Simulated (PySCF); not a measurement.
Geometries of 2 isomers of C8H6, from PBE0-D3(BJ)/def2-SVP geometry optimisation, gas phase (PySCF 2.14.0). One conformer each, no zero-point energy, no frequencies.

Question: Which is lower in electronic energy at this level?
A.
```xyz
14
angstrom
C      3.353    1.821    2.858
C      2.602    1.661    1.914
C      1.755    1.481    0.850
C      1.005    1.324   -0.096
C      0.104    1.135   -1.228
C     -0.728   -0.064   -1.123
C     -1.412   -1.058   -1.028
C     -2.231   -2.253   -0.914
H      4.016    1.963    3.691
H     -0.540    2.028   -1.325
H      0.700    1.097   -2.158
H     -1.698   -3.046   -0.366
H     -2.496   -2.650   -1.906
H     -3.168   -2.044   -0.374
```
B.
```xyz
14
angstrom
C      2.249    2.029    1.678
C      1.446    1.344    1.080
C      0.500    0.536    0.376
C     -0.024    0.967   -0.855
C     -0.944    0.179   -1.539
C     -1.353   -1.044   -1.008
C     -0.838   -1.479    0.214
C      0.082   -0.698    0.904
H      2.960    2.637    2.206
H      0.301    1.925   -1.265
H     -1.345    0.523   -2.495
H     -2.076   -1.660   -1.547
H     -1.157   -2.436    0.632
H      0.489   -1.033    1.860
```

Answer: B. That is `C#Cc1ccccc1` (phenylacetylene), 89.3 kcal/mol below the other.

| SMILES | atoms numbered as above | E (Eh) | relative (kcal/mol) | relative (kJ/mol) | dipole (D) |
| --- | --- | --- | --- | --- | --- |
| C#Cc1ccccc1 | [CH:1]#[C:2][c:3]1[cH:4][cH:5][cH:6][cH:7][cH:8]1 | -307.81236 | 0.0 | 0.0 | 0.65 |
| C#CC#CCC#CC | [CH:1]#[C:2][C:3]#[C:4][CH2:5][C:6]#[C:7][CH3:8] | -307.67006 | 89.3 | 373.6 | 1.26 |

As drawn, the lower has an aromatic ring, which the higher lacks.

Of two timed runs behind this (PBE0-D3(BJ)/def2-SVP geometry optimisation; inputs of 14 atoms), the shorter took 24 s of wall time and the longer 51 s, on one thread (processor not recorded).
